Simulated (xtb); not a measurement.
xtb was given this input:
```
$ xtb mol.xyz --gfn 2 --chrg -2 --uhf 1 --json

# file mol.xyz
8

C      1.14079889    -0.41047783    -0.00910137
C     -0.15104036     0.49608328    -0.00011144
O     -1.28599144    -0.12785782     0.01201976
H      0.01912236     1.20779716     0.90182864
H      0.00273178     1.20239996    -0.90920924
H      2.05088849     0.19671438    -0.01914757
H      1.14631297    -1.04620846     0.87611273
H      1.13032475    -1.05147317    -0.89046572
```

### Question
What does this run give for the total energy, partial charges in atom order?

### Answer

The total energy comes out as -10.6115 Eh and the partial charges in atom order is C1 -0.09, C2 0.15, O3 -0.88, H4 -0.34, H5 -0.34, H6 -0.22, H7 -0.14, H8 -0.14. These figures don't describe a real species: the highest occupied level lies at about +15 eV, so the dianion isn't bound in the gas phase, and only the small basis keeps the extra electron on the molecule.
